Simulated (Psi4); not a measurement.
# HCl (hydrogen chloride): TPSS-D4/cc-pVDZ (density fitting, dipole perturbation λ (added as +λ·μ, a field of −λ) (0.005, 0, 0) a.u.)

Aim: the electrostatic solvation energy at fixed shape (C-PCM, carbon tetrachloride) of HCl (hydrogen chloride) at TPSS-D4/cc-pVDZ (density fitting, dipole perturbation λ (added as +λ·μ, a field of −λ) (0.005, 0, 0) a.u.), from 2 runs. The job is set up through a Python script.

The results are computed with Psi4 1.11.

2 further runs of the same task are left out: 1 that didn't finish, 1 set aside as unsound or not needed.

### Step 1. The molecule

HCl: 2 atoms, total charge 0, spin state singlet. SMILES: `Cl`. Geometry: relaxed at PBE0-D4/def2-TZVP.

Bond lengths: Cl1–H2 1.279 Å.

### Step 2. The energy in a field at TPSS-D4/cc-pVDZ (density fitting, dipole perturbation λ (added as +λ·μ, a field of −λ) (0.005, 0, 0) a.u.)

The input, clh.xyz:

```xyz
2
ClH
Cl     0.546000    -0.178500     0.280800
H     -0.546000     0.178500    -0.280800
```

The input, run.py:

```python
import psi4

psi4.set_memory(1600000000)
psi4.set_num_threads(1)
psi4.core.set_output_file('run.log', False)

with open('clh.xyz') as f:
    atoms = ''.join(f.readlines()[2:])
molecule = psi4.geometry('0 1\n' + atoms + 'symmetry c1\nno_reorient\nno_com')

psi4.set_options({
    'perturb_h': True,
    'perturb_with': 'dipole',
    'perturb_dipole': [0.005, 0.0, 0.0],
})

e = psi4.energy('tpss-d4/cc-pVDZ')
print(f'tpss-d4/cc-pVDZ energy: {e:.10f} Eh')
```

Run with:

```sh
python run.py
```

run.log (excerpt; [...] marks lines left out):

```text
[...]
  Running in c1 symmetry.
[...]
  Nuclear repulsion =    7.117320186933975
[...]
  Multiplicity = 1
[...]
  Nalpha       = 9
  Nbeta        = 9
[...]
    Number of basis functions: 23
[...]
   @DF-RKS iter   1:  -460.80454427512149   -5.45394e-02   8.87652e-03 DIIS/ADIIS
[...]
   @DF-RKS iter   6:  -460.82784877706473   -1.70857e-08   3.49619e-07 DIIS
[...]
    Orbital Energies [Eh]
    ---------------------
    Doubly Occupied:
       1A   -101.013820     2A     -9.251845     3A     -7.032585
       4A     -7.020955     5A     -7.020954     6A     -0.786031
       7A     -0.434489     8A     -0.292974     9A     -0.292973
[...]
  @DF-RKS Final Energy:  -460.82784877706473
   => Energetics <=
    Nuclear Repulsion Energy =              7.1173201869339753
    One-Electron Energy =                -650.1145821380299594
    Two-Electron Energy =                 210.8000753137602601
    DFT Exchange-Correlation Energy =     -28.6303783514854437
    Empirical Dispersion Energy =          -0.0002837882435862
    VV10 Nonlocal Energy =                  0.0000000000000000
    Total Energy =                       -460.8278487770647303
[...]
 Multipole Moments:
 ------------------------------------------------------------------------------------
     Multipole            Electronic (a.u.)      Nuclear  (a.u.)        Total (a.u.)
 ------------------------------------------------------------------------------------
 L = 1.  Multiply by 2.5417464519 to convert [e a0] to [Debye]
 Dipole X            :        -17.0074800           16.5086474           -0.4988325
 Dipole Y            :          5.5496645           -5.3970578            0.1526067
 Dipole Z            :         -8.7302285            8.4901615           -0.2400670
 Magnitude           :                                                    0.5742428
[...]
```

Standard output:

```text
tpss-d4/cc-pVDZ energy: -460.8278487771 Eh
```

Run time: 4.8 s. Hardware: 1 thread of Intel Xeon at 2.60GHz (Ice Lake), shared host; peak memory 0.3 GiB.

### Step 3. The energy in a field at TPSS-D4/cc-pVDZ (density fitting, C-PCM carbon tetrachloride, dipole perturbation λ (added as +λ·μ, a field of −λ) (0.005, 0, 0) a.u.)

The input, job.py:

```python
import psi4

psi4.set_memory(1600000000)
psi4.set_num_threads(1)
psi4.core.set_output_file('run.log', False)

mol = psi4.geometry("""
0 1
Cl     1.03179046    -0.33731611     0.53063510
H     -1.03179046     0.33731611    -0.53063510
units au
symmetry c1
no_reorient
no_com
""")

options = {'basis': 'cc-pVDZ', 'perturb_h': True, 'perturb_with': 'dipole', 'perturb_dipole': [0.005, 0.0, 0.0], 'pcm': True}
psi4.set_options(options)
psi4.pcm_helper("""
  Units = Angstrom
  Medium {
    SolverType = CPCM
    Solvent = CCl4
  }
  Cavity {
    Type = GePol
    RadiiSet = UFF
    Scaling = False
    Area = 0.3
    Mode = Implicit
  }
""")

e = psi4.energy('tpss-d4', molecule=mol)
print('E =', round(e, 9))
```

Run with:

```sh
python job.py
```

run.log:

```text
[...]
  Running in c1 symmetry.
[...]
  Nuclear repulsion =    7.117320204308856
[...]
  Multiplicity = 1
[...]
  Nalpha       = 9
  Nbeta        = 9
[...]
    Number of basis functions: 23
[...]
   @DF-RKS iter   1:  -460.80770676971508   -5.76302e-02   8.76664e-03 DIIS/ADIIS
[...]
   @DF-RKS iter   6:  -460.83027298883235   -8.63025e-09   2.80398e-07 DIIS
[...]
    Orbital Energies [Eh]
    ---------------------
    Doubly Occupied:
       1A   -101.013115     2A     -9.251271     3A     -7.031699
       4A     -7.020527     5A     -7.020527     6A     -0.784934
       7A     -0.432037     8A     -0.293894     9A     -0.293893
[...]
  @DF-RKS Final Energy:  -460.83027298883235
   => Energetics <=
    Nuclear Repulsion Energy =              7.1173202043088564
    One-Electron Energy =                -650.1404679086322176
    Two-Electron Energy =                 210.8262040784211138
    DFT Exchange-Correlation Energy =     -28.6304446322603816
    Empirical Dispersion Energy =          -0.0002837882434285
    VV10 Nonlocal Energy =                  0.0000000000000000
    PCM Polarization Energy =              -0.0026009424262709
    Total Energy =                       -460.8302729888323483
[...]
 Multipole Moments:
 ------------------------------------------------------------------------------------
     Multipole            Electronic (a.u.)      Nuclear  (a.u.)        Total (a.u.)
 ------------------------------------------------------------------------------------
 L = 1.  Multiply by 2.5417464519 to convert [e a0] to [Debye]
 Dipole X            :        -17.0627726           16.5086474           -0.5541252
 Dipole Y            :          5.5670464           -5.3970578            0.1699887
 Dipole Z            :         -8.7575723            8.4901616           -0.2674107
 Magnitude           :                                                    0.6383255
[...]
```

On the terminal:

```text
E = -460.830272989
```

Run time: 4.8 s. Hardware: 1 thread of Intel Xeon at 2.60GHz (Ice Lake), shared host; peak memory 0.32 GiB.

### Step 4. Results

Level: TPSS-D4/cc-pVDZ (density fitting, dipole perturbation λ (added as +λ·μ, a field of −λ) (0.005, 0, 0) a.u.).

| quantity | value |
| --- | --- |
| gas phase: total energy | -460.82785 Eh |
| gas phase: dipole moment | 1.46 D |
| gas phase: HOMO–LUMO gap | 7.90 eV |
| gas phase: dispersion energy | -0.75 kJ/mol |
| C-PCM, carbon tetrachloride: total energy | -460.83027 Eh |
| C-PCM, carbon tetrachloride: dipole moment | 1.62 D |
| C-PCM, carbon tetrachloride: HOMO–LUMO gap | 8.18 eV |
| C-PCM, carbon tetrachloride: dispersion energy | -0.75 kJ/mol |
| C-PCM, carbon tetrachloride: solvent term in the energy | -6.8 kJ/mol |
| energy change from gas to solvent at fixed shape | -0.066 eV |

What this shows: The solvent model (C-PCM, carbon tetrachloride) lowers the energy by 0.07 eV (−6.4 kJ/mol) at the same shape. It holds the electrostatic part alone, without cavity or dispersion terms.
